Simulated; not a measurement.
This geometry of C₂H₄FNO (9 atoms, charge 0, multiplicity 1) is a first-order saddle point.

Level of theory: RKS PBE/cc-pVDZ.

```xyz
9
Properties=species:S:1:pos:R:3
O -0.071 0.647 1.663
C -0.562 -0.291 0.731
N 0.519 -0.828 -0.125
C 0.754 -0.263 -1.226
F 0.082 0.835 -1.720
H 0.165 1.448 1.154
H -1.392 0.122 0.109
H -0.949 -1.138 1.329
H 1.543 -0.578 -1.932
```

Problem. Which two structures does it join? (They come from a converged band through this point; their orientation in space is the band's.)

Solution. No bond is made or broken. The dihedral O1–C2–N3–C4 goes from 151 to -27°.

Image 0:

```xyz
9
Properties=species:S:1:pos:R:3
O -0.171 0.350 1.964
C -0.525 0.074 0.630
N 0.602 0.335 -0.264
C 0.731 -0.311 -1.338
F -0.132 -1.280 -1.777
H 0.256 1.231 1.947
H -1.376 0.707 0.268
H -0.856 -0.986 0.605
H 1.560 -0.167 -2.052
```

Image 8:

```xyz
9
Properties=species:S:1:pos:R:3
O 0.115 0.243 1.567
C -0.843 -0.107 0.595
N -0.376 -0.580 -0.701
C 0.729 -0.268 -1.208
F 1.682 0.572 -0.643
H 0.700 0.914 1.162
H -1.562 0.721 0.362
H -1.440 -0.927 1.043
H 1.082 -0.615 -2.194
```

Problem. How far does it lie above each of them?

Solution. 2.9 kcal/mol above the first and 3.1 kcal/mol above the second. This is the barrier of this one path; another mechanism may lie lower.

Run time: 5.8 min on 1 thread of Arm Neoverse V1 (shared host), peak memory 0.12 GiB.
